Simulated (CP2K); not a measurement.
# C3H5Cl (allyl chloride): PBE/TZV2P-MOLOPT-PBE-GTH (core potential)

What is the energy change on altering one bond length of C3H5Cl (allyl chloride) at PBE/TZV2P-MOLOPT-PBE-GTH (core potential)? 

Program for the calculation: CP2K 2026.2.

**1. Starting point**

The species is C3H5Cl (9 atoms), meant as a singlet with charge 0. SMILES: `C=CCCl`. The coordinates come from a PBE0-D4/def2-TZVP relaxation. This is one conformer, not always the lowest.

Bond lengths: C1–C2 1.325 Å, C2–C3 1.483 Å, C3–Cl4 1.795 Å, C1–H5 1.083 Å, C1–H6 1.085 Å, C2–H7 1.087 Å, C3–H8 1.089 Å, C3–H9 1.090 Å. Some angles: C1–C2–C3 123.4°, C2–C3–Cl4 111.0°, C1–C2–H7 120.5°, C3–C2–H7 116.1°, C2–C1–H5 121.5°, C2–C1–H6 121.4°, C2–C3–H8 111.7°, C2–C3–H9 111.8°, Cl4–C3–H8 107.1°, Cl4–C3–H9 105.6°.

**2. A single-point energy at PBE/TZV2P-MOLOPT-PBE-GTH (core potential)**

Contents of qs.inp:

```
&force_eval
  method QUICKSTEP
  &dft
    basis_set_file_name BASIS_MOLOPT_UZH
    potential_file_name POTENTIAL_UZH
    ! Quickstep
    &qs
      method GPW
      eps_default 1.0E-10
    &end
    &mgrid
      cutoff 400
      rel_cutoff 50
      ngrids 4
    &end
    &poisson
      periodic NONE
      poisson_solver MULTIPOLE
    &end
    ! SCF settings
    &scf
      scf_guess ATOMIC
      eps_scf 1.0E-06
      max_scf 80
      added_mos 3
      &diagonalization
        algorithm STANDARD
      &end
      &mixing
        method BROYDEN_MIXING
        alpha 0.2
        nbuffer 8
      &end
    &end
    &xc
      &xc_functional PBE
      &end
    &end
    ! extra output
    &print
      &moments
        periodic F
        reference COM
        max_moment 1
      &end
      &mo ON
        energies T
        occupation_numbers T
        ndigits 6
        &each
          qs_scf 0
        &end
        add_last NUMERIC
      &end
      &hirshfeld OFF
      &end
    &end
  &end
  ! structure
  &subsys
    ! vacuum box
    &cell
      abc 9.3 11.5 9.4
      periodic NONE
    &end
    &coord
      C      4.322355     7.235605     4.206940
      C      4.987915     6.091695     4.266400
      C      4.697895     5.028905     5.259100
      Cl     4.224915     3.500545     4.445380
      H      4.573465     7.999455     3.480840
      H      3.501875     7.449035     4.884790
      H      5.798125     5.889225     3.571330
      H      3.877365     5.306425     5.919160
      H      5.575445     4.782845     5.857840
    &end
    &kind C
      basis_set TZV2P-MOLOPT-PBE-GTH-q4
      potential GTH-PBE-q4
    &end
    &kind Cl
      basis_set TZV2P-MOLOPT-PBE-GTH-q7
      potential GTH-PBE-q7
    &end
    &kind H
      basis_set TZV2P-MOLOPT-PBE-GTH-q1
      potential GTH-PBE-q1
    &end
  &end
&end

&global
  project_name qs
  run_type ENERGY
  print_level MEDIUM
&end
```

Run with:

```
OMP_NUM_THREADS=1 cp2k.psmp -i qs.inp > qs.out 2>&1
```

What it wrote, shortened:

```text
CP2K| version string:                                       CP2K version 2026.2
[...]
 GLOBAL| Method name                                                        CP2K
[...]
 GLOBAL| Run type                                                         ENERGY
[...]
 DFT| Spin restricted Kohn-Sham (RKS) calculation                            RKS
 DFT| Multiplicity                                                             1
[...]
 DFT| Charge                                                                   0
[...]
 FUNCTIONAL| PBE:
 QS| Method:                                                                 GPW
[...]
 QS| Density cutoff [a.u.]:                                                200.0
[...]
 QS| Relative density cutoff [a.u.]:                                        25.0
[...]
                             - Atoms:                                          9
[...]
                             - Spherical basis functions:                    186
[...]
 Number of electrons:                                                         24
[...]
     1 NoMix/Diag. 0.20E+00    1.1     0.71907265       -34.5803533811 -3.46E+01
[...]
    27 Broy./Diag. 0.20E+00    1.4     0.00000050       -34.9962345063 -5.11E-07
  *** SCF run converged in    27 steps ***
[...]
  Overlap energy of the core charge distribution:               0.00000286767889
  Self energy of the core charge distribution:                -80.72834211245873
  Core Hamiltonian energy:                                     22.72992077841954
  Hartree energy:                                              32.90599985499212
  Exchange-correlation energy:                                 -9.90381589495335
  Total energy:                                               -34.99623450632154
[...]
                     Mulliken Population Analysis
 #  Atom  Element  Kind  Atomic population                           Net charge
       1     C        1          4.000111                             -0.000111
       2     C        1          3.759175                              0.240825
       3     C        1          3.726245                              0.273755
       4     Cl       2          7.342388                             -0.342388
       5     H        3          1.029722                             -0.029722
       6     H        3          1.041621                             -0.041621
       7     H        3          1.080196                             -0.080196
       8     H        3          1.017448                             -0.017448
       9     H        3          1.003095                             -0.003095
 # Total charge                             24.000000                  0.000000
[...]
  Dipole moment [Debye]
    X=  0.5232572E+00 Y=  0.1678465E+01 Z=  0.7446578E+00  Total=      1.9093344
 ENERGY| Total FORCE_EVAL ( QS ) energy [hartree]            -34.996234506321542
[...]
```

It took 38 s on 1 thread of Arm Neoverse V2, shared host; peak memory 1.5 GiB.

**3. The distorted shape, same level**

Contents of molecule.xyz:

```xyz
9

C      0.083046     2.537917     0.203297
C      0.748606     1.394007     0.262757
C      0.458586     0.331217     1.255457
Cl    -0.392790    -2.419870    -0.209260
H      0.334156     3.301767    -0.522803
H     -0.737434     2.751347     0.881147
H      1.558816     1.191537    -0.432313
H     -0.361944     0.608737     1.915517
H      1.336136     0.085157     1.854197
```

Contents of gas.inp:

```
&GLOBAL
  PROJECT gas
  RUN_TYPE ENERGY
  PRINT_LEVEL MEDIUM
&END GLOBAL
&FORCE_EVAL
  METHOD QS
  &DFT
    BASIS_SET_FILE_NAME BASIS_MOLOPT_UZH
    POTENTIAL_FILE_NAME POTENTIAL_UZH
    &QS
      METHOD GPW
      EPS_DEFAULT 1.0E-10
    &END QS
    # plane-wave cutoff in Ry
    &MGRID
      CUTOFF 400
      REL_CUTOFF 50
      NGRIDS 4
    &END MGRID
    &POISSON
      PERIODIC NONE
      POISSON_SOLVER MULTIPOLE
    &END POISSON
    # self-consistent field
    &SCF
      SCF_GUESS ATOMIC
      EPS_SCF 1.0E-06
      MAX_SCF 100
      ADDED_MOS 10
      &DIAGONALIZATION
        ALGORITHM STANDARD
      &END DIAGONALIZATION
      &MIXING
        METHOD PULAY_MIXING
        ALPHA 0.4
        NBUFFER 4
      &END MIXING
    &END SCF
    &XC
      &XC_FUNCTIONAL PBE
      &END XC_FUNCTIONAL
    &END XC
    # extra output
    &PRINT
      &MOMENTS
        PERIODIC F
        REFERENCE COM
        MAX_MOMENT 1
      &END MOMENTS
      &MO ON
        ENERGIES T
        OCCUPATION_NUMBERS T
        NDIGITS 6
        &EACH
          QS_SCF 0
        &END EACH
        ADD_LAST NUMERIC
      &END MO
      &HIRSHFELD OFF
      &END HIRSHFELD
    &END PRINT
  &END DFT
  # structure
  &SUBSYS
    &CELL
      ABC 9.3 12.7 9.4
      PERIODIC NONE
    &END CELL
    &TOPOLOGY
      COORD_FILE_NAME molecule.xyz
      COORD_FILE_FORMAT XYZ
      &CENTER_COORDINATES
      &END CENTER_COORDINATES
    &END TOPOLOGY
    &KIND C
      BASIS_SET TZV2P-MOLOPT-PBE-GTH-q4
      POTENTIAL GTH-PBE-q4
    &END KIND
    &KIND Cl
      BASIS_SET TZV2P-MOLOPT-PBE-GTH-q7
      POTENTIAL GTH-PBE-q7
    &END KIND
    &KIND H
      BASIS_SET TZV2P-MOLOPT-PBE-GTH-q1
      POTENTIAL GTH-PBE-q1
    &END KIND
  &END SUBSYS
&END FORCE_EVAL
```

Run with:

```
OMP_NUM_THREADS=1 cp2k.psmp -i gas.inp -o gas.out
```

What it wrote, shortened:

```text
CP2K| version string:                                       CP2K version 2026.2
[...]
 GLOBAL| Method name                                                        CP2K
[...]
 GLOBAL| Run type                                                         ENERGY
[...]
 DFT| Spin restricted Kohn-Sham (RKS) calculation                            RKS
 DFT| Multiplicity                                                             1
[...]
 DFT| Charge                                                                   0
[...]
 FUNCTIONAL| PBE:
 QS| Method:                                                                 GPW
[...]
 QS| Density cutoff [a.u.]:                                                200.0
[...]
 QS| Relative density cutoff [a.u.]:                                        25.0
[...]
                             - Atoms:                                          9
[...]
                             - Spherical basis functions:                    186
[...]
 Number of electrons:                                                         24
[...]
     1 NoMix/Diag. 0.40E+00    1.3     0.69583539       -34.3537719729 -3.44E+01
[...]
    36 Pulay/Diag. 0.40E+00    1.6     0.00000031       -34.8888269827 -3.70E-07
  *** SCF run converged in    36 steps ***
[...]
  Overlap energy of the core charge distribution:               0.00000286619624
  Self energy of the core charge distribution:                -80.72834211245873
  Core Hamiltonian energy:                                     22.40020375741361
  Hartree energy:                                              33.17931295861674
  Exchange-correlation energy:                                 -9.74000445244224
  Total energy:                                               -34.88882698267438
[...]
  Dipole moment [Debye]
    X=  0.1522941E+01 Y=  0.6682761E+01 Z=  0.1778908E+01  Total=      7.0811831
 ENERGY| Total FORCE_EVAL ( QS ) energy [hartree]            -34.888826982674381
[...]
```

Run time: 55 s. Hardware: 1 thread of Arm Neoverse V2, shared host; peak memory 1.3 GiB.

**4. Results**

Level: PBE/TZV2P-MOLOPT-PBE-GTH (core potential).

| quantity | value |
| --- | --- |
| first shape: total energy | -34.99623 Eh |
| first shape: dipole moment | 1.91 D |
| first shape: HOMO energy | -6.71 eV |
| first shape: LUMO energy | -1.43 eV |
| first shape: HOMO–LUMO gap | 5.29 eV |
| distorted shape: total energy | -34.88883 Eh |
| distorted shape: dipole moment | 7.08 D |
| distorted shape: HOMO energy | -5.92 eV |
| distorted shape: LUMO energy | -5.53 eV |
| distorted shape: HOMO–LUMO gap | 0.38 eV |
| energy change with the C3–Cl4 bond stretched from 1.795 to 3.231 Å | 2.923 eV |

One bond (distorted shape) is far stretched, which a spin-restricted single reference describes badly; a broken-symmetry solution may lie lower. With the C3–Cl4 bond stretched from 1.795 to 3.231 Å the energy rises by 2.92 eV (67 kcal/mol). The first shape isn't relaxed at this level, so the change isn't measured from a minimum. A restricted reference can't describe the breaking bond well at this length.
